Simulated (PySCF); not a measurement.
# doublet [S2F2]+: levels of theory compared

Aim: a comparison of 6 runs (UBHLYP/def2-SVPD, UM06-2X/def2-SVPD, UM06-L/def2-SVPD, UPBE0/def2-SVPD, USVWN5/def2-SVPD, UTPSS/def2-SVPD) of doublet [S2F2]+. 

The calculation is run with PySCF 2.14.0.

## Step 1: The system as given

[S2F2]+ has 4 atoms, charge +1, and is taken as a doublet. SMILES of the parent species: `FS(F)=S`. The coordinates come from a PBE0-D4/def2-TZVP relaxation. That shape belongs to the parent species and isn't relaxed for this state.

Bond lengths: F1–S2 1.606 Å, S2–F3 1.606 Å, S2–S4 1.859 Å. Angles: F1–S2–F3 92.0°, F1–S2–S4 107.9°, F3–S2–S4 107.9°.

## Step 2: The energy at UBHLYP/def2-SVPD (run 1)

start.xyz

```xyz
4
F2S2
F      0.734930     0.336790     1.199050
S     -0.480890    -0.090070     0.240730
F      0.313460    -1.382440    -0.286190
S     -0.567510     1.135710    -1.153590
```

job.py

```python
from pyscf import gto, dft

system = gto.M(
    atom='start.xyz',
    basis='def2-svpd',
    verbose=3,
    max_memory=1860,
    spin=1,
    charge=1,
)

ks = dft.UKS(system)
ks.xc = 'bhandhlyp'
ks.conv_tol = 1e-10
ks.grids.level = 5
ks.kernel()
if not ks.converged:
    ks = ks.newton().run(ks.mo_coeff, ks.mo_occ)

e_final = ks.e_tot
print(f'total energy: {e_final:.8f} hartree')
```

On the command line:

```bash
$ OMP_NUM_THREADS=1 python job.py
```

What it wrote:

```text
WARN: HOMO -0.300639746512359 >= LUMO -0.300639746512362

converged SCF energy = -995.153535166328  <S^2> = 0.76016047  2S+1 = 2.0101348
total energy: -995.15353517 hartree
```

It took 37 s on 1 thread of Arm Neoverse V1, shared host; peak memory 0.52 GiB.

## Step 3: A single-point energy at UM06-2X/def2-SVPD (run 2)

job.py

```python
from pyscf import gto, dft

mol = gto.M(
    atom='F 0.734930 0.336790 1.199050; S -0.480890 -0.090070 0.240730; F 0.313460 -1.382440 -0.286190; S -0.567510 1.135710 -1.153590',
    basis='def2-svpd',
    charge=1,
    max_memory=1860,
    spin=1,
    verbose=3,
)

calc0 = dft.UKS(mol, xc='m06-2x')
calc0.conv_tol = 1e-10
calc0.grids.level = 5
calc0.kernel()
if not calc0.converged:
    calc0 = calc0.newton().run(calc0.mo_coeff, calc0.mo_occ)

energy = calc0.e_tot
print('Final energy', energy)
```

On the command line:

```bash
$ OMP_NUM_THREADS=1 python job.py
```

What it wrote:

```text
WARN: HOMO -0.299132278973154 >= LUMO -0.299132278973153

converged SCF energy = -995.137799913044  <S^2> = 0.75610007  2S+1 = 2.0060908
Final energy -995.1377999130443
```

Run time: 78 s. Hardware: 1 thread of Arm Neoverse V1, shared host; peak memory 0.58 GiB.

## Step 4: The energy at UM06-L/def2-SVPD (run 3)

input.py

```python
from pyscf import gto, dft

mol = gto.M(
    atom='''
F        0.734930       0.336790       1.199050
S       -0.480890      -0.090070       0.240730
F        0.313460      -1.382440      -0.286190
S       -0.567510       1.135710      -1.153590
''',
    charge=1,
    spin=1,
    max_memory=1860,
    verbose=3,
    basis='def2-svpd',
)

ks = dft.UKS(mol)
ks.xc = 'm06-l'
ks.grids.level = 5
ks.conv_tol = 1e-10
ks.kernel()
if not ks.converged:
    ks = ks.newton().run(ks.mo_coeff, ks.mo_occ)

e_tot = ks.e_tot
print(f'total energy: {e_tot:.8f} hartree')
```

On the command line:

```bash
$ OMP_NUM_THREADS=1 python input.py
```

What it wrote:

```text
converged SCF energy = -995.215939751918  <S^2> = 0.75651446  2S+1 = 2.0065039
total energy: -995.21593975 hartree
```

Wall time 72 s (1 thread of Arm Neoverse V1, shared host); peak memory 0.58 GiB.

Runs 4 to 5 aren't shown in full; the table further down has their settings and results.

## Step 5: A single-point energy at UTPSS/def2-SVPD (run 6)

run.py

```python
from pyscf import gto, dft

mol = gto.M(
    atom=[
    ('F', (0.734930, 0.336790, 1.199050)),
    ('S', (-0.480890, -0.090070, 0.240730)),
    ('F', (0.313460, -1.382440, -0.286190)),
    ('S', (-0.567510, 1.135710, -1.153590)),
],
    spin=1,
    charge=1,
    verbose=3,
    max_memory=1860,
    basis='def2-svpd',
)

ks = dft.UKS(mol)
ks.xc = 'tpss'
ks.grids.level = 5
ks.conv_tol = 1e-10
ks.kernel()
if not ks.converged:
    ks = ks.newton().run(ks.mo_coeff, ks.mo_occ)

energy = ks.e_tot
print('Final energy', energy)
```

On the command line:

```bash
$ OMP_NUM_THREADS=1 python run.py
```

What it wrote:

```text
WARN: HOMO -0.281743461033841 >= LUMO -0.281743461033839

converged SCF energy = -995.314391154833  <S^2> = 0.75528978  2S+1 = 2.0052828
Final energy -995.3143911548334
```

Wall time 78 s (1 thread of Arm Neoverse V1, shared host); peak memory 0.58 GiB.

## Step 6: The series

| run | level | energy (Eh) | HOMO energy (eV) | LUMO energy (eV) | ⟨S²⟩ | wall time |
| --- | --- | --- | --- | --- | --- | --- |
| 1 | UBHLYP/def2-SVPD | -995.153535 | -17.42 | -11.86 | 0.760 | 37 s |
| 2 | UM06-2X/def2-SVPD | -995.137800 | -17.45 | -12.02 | 0.756 | 78 s |
| 3 | UM06-L/def2-SVPD | -995.215940 | -15.21 | -14.01 | 0.757 | 72 s |
| 4 | UPBE0/def2-SVPD | -994.781157 | -16.27 | -13.00 | 0.758 | 35 s |
| 5 | USVWN5/def2-SVPD | -991.285238 | -15.07 | -14.42 | 0.752 | 20 s |
| 6 | UTPSS/def2-SVPD | -995.314391 | -15.06 | -13.94 | 0.755 | 78 s |

## Step 7: Outcome

```
                                 quantity          value
                      run 6: total energy  -995.31439 Eh
run 6: HOMO energy (highest over α and β)      -15.06 eV
 run 6: LUMO energy (lowest over α and β)      -13.94 eV
                              run 6: ⟨S²⟩          0.755
```

Totals of different functionals can't be ranked against each other. All runs together took 5.3 min, the longest 78 s.
